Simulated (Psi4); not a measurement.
**SiH2O2 (SMILES O[Si]O): MN15/def2-QZVP (density fitting, sweep point 5)**

Aim: the energy change on altering one bond length of SiH2O2 at MN15/def2-QZVP (density fitting, sweep point 5), from 2 runs. 

The results are computed with Psi4 1.11.

**1. The structure to begin with**

SiH2O2: 5 atoms, total charge 0, spin state singlet. As SMILES, `O[Si]O`. Geometry: relaxed at PBE0-D4/def2-TZVP. This is one conformer, not always the lowest.

Bond lengths: O1–Si2 1.642 Å, Si2–O3 1.663 Å, O1–H4 0.964 Å, O3–H5 0.960 Å. Angles: O1–Si2–O3 99.4°, Si2–O1–H4 117.5°, Si2–O3–H5 116.1°.

**2. A single-point energy at MN15/def2-QZVP (density fitting, sweep point 5)**

h2o2si.in reads:

```
memory 1600 MB

molecule molecule1 {
  O     -2.72725274    -0.19955508    -0.51967468
  Si    -0.40062194    -1.49534028     1.07279752
  O      1.95775627     0.35432365     0.12963521
  H     -2.32795361     1.22624328    -1.58000001
  H      3.59255834    -0.02475541     0.81900730
  units bohr
  symmetry c1
}

set globals {
  puream true
  scf_type df
  dft_radial_points 99
  dft_spherical_points 590
}

energy("mn15/def2-QZVP")
```

Run with:

```bash
$ psi4 -i h2o2si.in -o h2o2si.out -n 1
```

h2o2si.out:

```text
[...]
  Running in c1 symmetry.
[...]
  Nuclear repulsion =  103.646253707904961
[...]
  Multiplicity = 1
[...]
  Nalpha       = 16
  Nbeta        = 16
[...]
    Number of basis functions: 244
[...]
   @DF-RKS iter   1:  -440.82962912609634   -5.14636e-01   4.88474e-03 ADIIS/DIIS
[...]
   @DF-RKS iter   8:  -441.16617236315216   -2.12987e-07   5.24278e-07 DIIS
[...]
    Orbital Energies [Eh]
    ---------------------
    Doubly Occupied:
       1A    -65.331150     2A    -18.900009     3A    -18.893497
       4A     -5.178507     5A     -3.701129     6A     -3.696483
       7A     -3.691708     8A     -1.071215     9A     -1.042717
      10A     -0.612561    11A     -0.574133    12A     -0.457401
      13A     -0.431954    14A     -0.422114    15A     -0.388861
      16A     -0.284072
[...]
  @DF-RKS Final Energy:  -441.16617236315216
   => Energetics <=
    Nuclear Repulsion Energy =            103.6462537079049611
    One-Electron Energy =                -816.1958715380691274
    Two-Electron Energy =                 293.6755980347222135
    DFT Exchange-Correlation Energy =     -22.2921525677102110
    Empirical Dispersion Energy =           0.0000000000000000
    VV10 Nonlocal Energy =                  0.0000000000000000
    Total Energy =                       -441.1661723631521568
[...]
 Multipole Moments:
 ------------------------------------------------------------------------------------
     Multipole            Electronic (a.u.)      Nuclear  (a.u.)        Total (a.u.)
 ------------------------------------------------------------------------------------
 L = 1.  Multiply by 2.5417464519 to convert [e a0] to [Debye]
 Dipole X            :         -0.3232613            0.9827718            0.6595105
 Dipole Y            :         -0.9485494            1.2000747            0.2515253
 Dipole Z            :          0.6913148           -0.7406014           -0.0492866
 Magnitude           :                                                    0.7075650
[...]
```

Run time: 75 s. Hardware: 1 thread of Intel Xeon Platinum 8488C (Sapphire Rapids), shared host; peak memory 1.3 GiB.

**3. The distorted shape**

job.inp reads:

```
memory 1600 MB

molecule {
  0 1
  O     -4.61394775    -1.67928055     0.23485327
  Si    -2.28731694    -2.97506576     1.82732548
  O      1.95775627     0.35432365     0.12963521
  H     -4.21464862    -0.25348219    -0.82547206
  H      3.59255834    -0.02475541     0.81900730
  units bohr
  symmetry c1
}

set {
  puream true
  scf_type df
  dft_radial_points 99
  dft_spherical_points 590
}

energy_value, wavefunction = energy("mn15/def2-QZVP", return_wfn=True)
print_variables()
```

Run with:

```bash
$ psi4 -n 1 job.inp job.out
```

job.out:

```text
[...]
  Running in c1 symmetry.
[...]
  Nuclear repulsion =   81.744639899192151
[...]
  Multiplicity = 1
[...]
  Nalpha       = 16
  Nbeta        = 16
[...]
    Number of basis functions: 244
[...]
   @DF-RKS iter   1:  -440.49775461585318   -6.69690e-01   5.35856e-03 DIIS/ADIIS
[...]
   @DF-RKS iter  11:  -441.00396486571634   -5.43482e-07   5.21957e-07 DIIS
[...]
    Orbital Energies [Eh]
    ---------------------
    Doubly Occupied:
       1A    -65.436239     2A    -18.966782     3A    -18.789398
       4A     -5.278330     5A     -3.799705     6A     -3.797606
       7A     -3.790795     8A     -1.121927     9A     -0.890848
      10A     -0.662893    11A     -0.519914    12A     -0.474708
      13A     -0.412892    14A     -0.385599    15A     -0.254924
      16A     -0.250663
[...]
  @DF-RKS Final Energy:  -441.00396486571634
   => Energetics <=
    Nuclear Repulsion Energy =             81.7446398991921512
    One-Electron Energy =                -771.8434426282226468
    Two-Electron Energy =                 271.2795192822528065
    DFT Exchange-Correlation Energy =     -22.1846814189386592
    Empirical Dispersion Energy =           0.0000000000000000
    VV10 Nonlocal Energy =                  0.0000000000000000
    Total Energy =                       -441.0039648657163411
[...]
 Multipole Moments:
 ------------------------------------------------------------------------------------
     Multipole            Electronic (a.u.)      Nuclear  (a.u.)        Total (a.u.)
 ------------------------------------------------------------------------------------
 L = 1.  Multiply by 2.5417464519 to convert [e a0] to [Debye]
 Dipole X            :         -2.9672662            1.4014321           -1.5658341
 Dipole Y            :         -2.7666220            1.5284279           -1.2381940
 Dipole Z            :          1.5420450           -0.9080323            0.6340127
 Magnitude           :                                                    2.0945007
[...]
```

It took 81 s on 1 thread of Intel Xeon Platinum 8488C (Sapphire Rapids), shared host; peak memory 1.2 GiB.

**4. Results**

Level: MN15/def2-QZVP (density fitting, sweep point 5).

| quantity | value |
| --- | --- |
| first shape: total energy | -441.16617 Eh |
| first shape: dipole moment | 1.80 D |
| first shape: HOMO energy | -7.73 eV |
| first shape: LUMO energy | -0.67 eV |
| first shape: HOMO–LUMO gap | 7.06 eV |
| distorted shape: total energy | -441.00396 Eh |
| distorted shape: dipole moment | 5.32 D |
| distorted shape: HOMO energy | -6.82 eV |
| distorted shape: LUMO energy | -2.82 eV |
| distorted shape: HOMO–LUMO gap | 4.00 eV |
| energy change with the Si2–O3 bond stretched from 1.663 to 2.993 Å | 4.414 eV |

**Reading.** With the Si2–O3 bond stretched from 1.663 to 2.993 Å the energy rises by 4.41 eV (102 kcal/mol). The first shape isn't relaxed at this level, so the change isn't measured from a minimum. A restricted reference can't describe the breaking bond well at this length.
